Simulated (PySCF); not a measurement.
# One shape, several levels: BH2Cl (SMILES [H]B([H])Cl)

We compute a comparison of 6 runs (PBE/STO-3G, r2SCAN/STO-3G, UMP2/STO-3G, CCSDT/STO-3G, CCSDTQ/STO-3G, QCISD(T)/STO-3G) of BH2Cl. Input form: a Python script.

Program for the calculation: PySCF 2.14.0.

3 further runs of the same task are left out: 3 set aside as unsound or not needed.

## (1) Starting point

BH2Cl has 4 atoms, charge 0, and is taken as a singlet. SMILES: `[H]B([H])Cl`. The B1–H3 distance was set to 1.758 Å, away from the relaxed value. At this shape a bond of the SMILES string is far longer than usual.

Bond lengths: B1–Cl4 1.673 Å, B1–H2 1.172 Å. Angles: H2–B1–Cl4 119.1°. A long bond or contact: B1–H3 1.758 Å.

## (2) A single-point energy at PBE/STO-3G (run 1)

The input, input.xyz:

```xyz
4

B      0.360050    -0.394201     0.008861
H      1.530830    -0.437901     0.024811
H     -0.512130     1.131590    -0.018950
Cl    -0.506540    -1.825361     0.013101
```

The input, calc.py:

```python
from pyscf import gto, dft

mol = gto.Mole()
mol.atom = 'input.xyz'
mol.basis = 'sto-3g'
mol.verbose = 3
mol.charge = 0
mol.max_memory = 1860
mol.build()

mf = dft.RKS(mol)
mf.xc = 'pbe'
mf.conv_tol = 1e-10
mf.grids.level = 5
mf.kernel()
if not mf.converged:
    mf = mf.newton().run(mf.mo_coeff, mf.mo_occ)

e_final = mf.e_tot
print('E = %.10f Eh' % e_final)
```

On the command line:

```
$ OMP_NUM_THREADS=1 python calc.py
```

The log of the run:

```text
converged SCF energy = -480.591496450325
E = -480.5914964503 Eh
```

Wall time 1.9 s (1 thread of Arm Neoverse V1, shared host); peak memory 0.18 GiB.

## (3) The energy at r2SCAN/STO-3G (run 2)

The input, calc.py:

```python
from pyscf import gto, dft

mol = gto.M(
    atom='''
B      0.680396    -0.744932     0.016745
H      2.892849    -0.827513     0.046886
H     -0.967785     2.138395    -0.035810
Cl    -0.957222    -3.449432     0.024757
''',
    unit='bohr',
    basis='sto-3g',
    max_memory=1860,
    verbose=3,
    charge=0,
)

calc0 = dft.RKS(mol, xc='r2scan')
calc0.grids.level = 5
calc0.conv_tol = 1e-10
calc0.kernel()
if not calc0.converged:
    calc0 = calc0.newton().run(calc0.mo_coeff, calc0.mo_occ)

e_tot = calc0.e_tot
print('E = %.10f Eh' % e_tot)
```

On the command line:

```
$ OMP_NUM_THREADS=1 python calc.py
```

The log of the run:

```text
converged SCF energy = -480.812964321456
E = -480.8129643215 Eh
```

It took 2.5 s on 1 thread of Arm Neoverse V1, shared host; peak memory 0.18 GiB.

## (4) A single-point energy at UMP2/STO-3G (run 3)

The input, job.py:

```python
from pyscf import gto, scf, mp

mol = gto.Mole()
mol.atom = 'B 0.360050 -0.394201 0.008861; H 1.530830 -0.437901 0.024811; H -0.512130 1.131590 -0.018950; Cl -0.506540 -1.825361 0.013101'
mol.spin = 0
mol.max_memory = 1860
mol.basis = 'sto-3g'
mol.verbose = 3
mol.build()

calc0 = scf.UHF(mol)
calc0.conv_tol = 1e-10
calc0.kernel()
if not calc0.converged:
    calc0 = calc0.newton().run(calc0.mo_coeff, calc0.mo_occ)
for _ in range(3):
    mo, _, stable, _ = calc0.stability(return_status=True)
    if stable:
        break
    calc0.kernel(calc0.make_rdm1(mo, calc0.mo_occ))

pt = mp.MP2(calc0, frozen=6).run()
etot = pt.e_tot
print('E(%s) = %.9f' % ('MP2', etot))
```

On the command line:

```
$ OMP_NUM_THREADS=1 python job.py
```

The log of the run:

```text
converged SCF energy = -480.007851972502  <S^2> = 9.6882502e-12  2S+1 = 1
<class 'pyscf.scf.uhf.UHF'> wavefunction has an internal instability
converged SCF energy = -480.00831569278  <S^2> = 0.097254601  2S+1 = 1.1785663
<class 'pyscf.scf.uhf.UHF'> wavefunction is stable in the internal stability analysis
E(UMP2) = -480.063652922913  E_corr = -0.0553372301327037
E(SCS-UMP2) = -480.069492479901  E_corr = -0.0611767871208408
E(MP2) = -480.063652923
```

Wall time 0.82 s (1 thread of Arm Neoverse V1, shared host); peak memory 0.12 GiB.

Runs 4 to 5 aren't shown in full; the table further down has their settings and results.

## (5) A single-point energy at QCISD(T)/STO-3G (run 6)

The input, calc.py:

```python
from pyscf import gto, cc

molecule = gto.M(
    atom='''
B    0.360050  -0.394201   0.008861
H    1.530830  -0.437901   0.024811
H   -0.512130   1.131590  -0.018950
Cl  -0.506540  -1.825361   0.013101
''',
    max_memory=1860,
    verbose=4,
    basis='sto-3g',
    spin=0,
)

mf = molecule.RHF()
mf.conv_tol = 1e-10
mf.kernel()
if not mf.converged:
    mf = mf.newton().run(mf.mo_coeff, mf.mo_occ)

mycc = cc.QCISD(mf, frozen=6)
mycc.kernel()
e_t = mycc.qcisd_t()
energy = mycc.e_tot + e_t
print(f'total energy: {energy:.8f} hartree')
```

On the command line:

```
$ OMP_NUM_THREADS=1 python calc.py
```

The log of the run:

```text
PySCF version 2.14.0

[INPUT] num. atoms = 4
[INPUT] num. electrons = 24
[INPUT] charge = 0
[INPUT] spin (= nelec alpha-beta = 2S) = 0
[INPUT] symmetry False subgroup None
[INPUT] Mole.unit = angstrom
[INPUT] Symbol           X                Y                Z      unit          X                Y                Z       unit  Magmom
[INPUT]  1 B      0.360050000000  -0.394201000000   0.008861000000 AA    0.680395891150  -0.744931928030   0.016744863190 Bohr   0.0
[INPUT]  2 H      1.530830000000  -0.437901000000   0.024811000000 AA    2.892849443268  -0.827512959673   0.046885994877 Bohr   0.0
[INPUT]  3 H     -0.512130000000   1.131590000000  -0.018950000000 AA   -0.967785440174   2.138395185297  -0.035810310061 Bohr   0.0
[INPUT]  4 Cl    -0.506540000000  -1.825361000000   0.013101000000 AA   -0.957221871137  -3.449432368462   0.024757301958 Bohr   0.0

nuclear repulsion = 37.545029774029
number of shells = 10
number of NR pGTOs = 48
number of NR cGTOs = 16
basis = sto-3g
ecp = {}

******** <class 'pyscf.scf.hf.RHF'> ********
method = RHF
initial guess = minao
damping factor = 0
level_shift factor = 0
DIIS = <class 'pyscf.scf.diis.CDIIS'>
diis_start_cycle = 1
diis_space = 8
diis_damp = 0
SCF conv_tol = 1e-10
SCF conv_tol_grad = None
SCF max_cycles = 50
direct_scf = True
direct_scf_tol = 1e-13
Set gradient conv threshold to 1e-05
Initial guess from minao.
init E= -479.649958363521
  HOMO = -0.239511994078385  LUMO = 0.148728074597872  gap/eV = 10.56455
cycle= 1 E= -479.956859943167  delta_E= -0.307  |g|= 0.309  |ddm|=  2.1
  HOMO = -0.340034464359932  LUMO = 0.136374725854425  gap/eV = 12.96375
cycle= 2 E= -480.003926208992  delta_E= -0.0471  |g|= 0.0893  |ddm|= 0.68
  HOMO = -0.335350791033663  LUMO = 0.217511784735881  gap/eV = 15.04416
cycle= 3 E= -480.007548231944  delta_E= -0.00362  |g|= 0.0207  |ddm|= 0.157
  HOMO = -0.339607958835449  LUMO = 0.214459865223815  gap/eV = 15.07695
cycle= 4 E= -480.007849787542  delta_E= -0.000302  |g|= 0.00152  |ddm|= 0.0576
  HOMO = -0.339077592541697  LUMO = 0.214118659967958  gap/eV = 15.05324
cycle= 5 E= -480.007851769  delta_E= -1.98e-06  |g|= 0.00045  |ddm|= 0.00413
  HOMO = -0.339181615627175  LUMO = 0.214208112298466  gap/eV = 15.05850
cycle= 6 E= -480.007851967354  delta_E= -1.98e-07  |g|= 6.98e-05  |ddm|= 0.0016
  HOMO = -0.339158810684929  LUMO = 0.21418638111249  gap/eV = 15.05729
cycle= 7 E= -480.007851972422  delta_E= -5.07e-09  |g|= 9.06e-06  |ddm|= 0.000258
  HOMO = -0.339160130775133  LUMO = 0.214189555300332  gap/eV = 15.05741
cycle= 8 E= -480.0078519725  delta_E= -7.88e-11  |g|= 1.14e-06  |ddm|= 2.94e-05
  HOMO = -0.33915985909694  LUMO = 0.214189349264784  gap/eV = 15.05740
Extra cycle  E= -480.007851972502  delta_E= -1.36e-12  |g|= 3.63e-07  |ddm|= 2.49e-06
converged SCF energy = -480.007851972502

******** <class 'pyscf.cc.qcisd.QCISD'> ********
QCISD nocc = 6, nmo = 10
frozen orbitals 6
max_cycle = 50
direct = 0
conv_tol = 1e-07
conv_tol_normt = 1e-05
diis_space = 6
diis_start_cycle = 0
diis_start_energy_diff = 1e+09
Init t2, MP2 energy = -480.068800085673  E_corr(MP2) -0.0609481131714203
Init E_corr(QCISD) = -0.0609481131714975
cycle = 1  E_corr(QCISD) = -0.0766299652121691  dE = -0.015681852  norm(t1,t2) = 0.062453
cycle = 2  E_corr(QCISD) = -0.08385504647957  dE = -0.00722508127  norm(t1,t2) = 0.026615
cycle = 3  E_corr(QCISD) = -0.0885298992612949  dE = -0.00467485278  norm(t1,t2) = 0.0123742
cycle = 4  E_corr(QCISD) = -0.0889016510377765  dE = -0.000371751776  norm(t1,t2) = 0.00224306
cycle = 5  E_corr(QCISD) = -0.0888526879340153  dE = 4.89631038e-05  norm(t1,t2) = 0.00113101
cycle = 6  E_corr(QCISD) = -0.0888873236358243  dE = -3.46357018e-05  norm(t1,t2) = 0.00021417
cycle = 7  E_corr(QCISD) = -0.0888877383790767  dE = -4.14743252e-07  norm(t1,t2) = 5.25765e-05
cycle = 8  E_corr(QCISD) = -0.0888872301705845  dE = 5.08208492e-07  norm(t1,t2) = 1.07726e-05
cycle = 9  E_corr(QCISD) = -0.0888868990639237  dE = 3.31106661e-07  norm(t1,t2) = 3.92738e-06
cycle = 10  E_corr(QCISD) = -0.0888869976531968  dE = -9.85892731e-08  norm(t1,t2) = 7.83587e-07
QCISD converged
E(QCISD) = -480.0967389701551  E_corr = -0.08888699765319676
QCISD(T) correction = -0.00150888392486297
total energy: -480.09824785 hartree
```

Run time: 0.8 s. Hardware: 1 thread of Arm Neoverse V1, shared host; peak memory 0.12 GiB.

## (6) All runs side by side

```
run            level  integration grid  frozen core orbitals  energy (Eh)  dipole moment (D) of the reference  HOMO energy (eV)  LUMO energy (eV)  wall time
  1       PBE/STO-3G                 5                     –  -480.591496                                0.43             -4.92             -0.47      1.9 s
  2    r2SCAN/STO-3G                 5                     –  -480.812964                                0.52             -5.24              0.00      2.5 s
  3      UMP2/STO-3G                 –                     6  -480.063653                                1.05             -8.93              5.61     0.82 s
  4     CCSDT/STO-3G                 –                     6  -480.098433                                1.03             -9.23              5.83     0.82 s
  5    CCSDTQ/STO-3G                 –                     6  -480.098388                                1.03             -9.23              5.83      4.2 s
  6  QCISD(T)/STO-3G                 –                     6  -480.098248                                1.03             -9.23              5.83      0.8 s
```

## (7) What came out

| quantity | value |
| --- | --- |
| run 6: total energy | -480.09825 Eh |
| run 6: dipole moment (Hartree–Fock density) | 1.03 D |
| run 6: HOMO energy (Hartree–Fock orbitals) | -9.23 eV |
| run 6: LUMO energy (Hartree–Fock orbitals) | 5.83 eV |
| run 6: HOMO–LUMO gap (Hartree–Fock orbitals) | 15.06 eV |
| run 6: correlation energy (6 core orbitals frozen) | -90.4 mEh |
| run 6: (T) correction | -1.51 mEh |
| run 6: T1 diagnostic | 0.014 |

Totals of different functionals can't be ranked against each other. In runs 1, 2, 3, 4, 5, 6 the basis is minimal, so the values are rough. All runs together took 11 s, the longest 4.2 s.
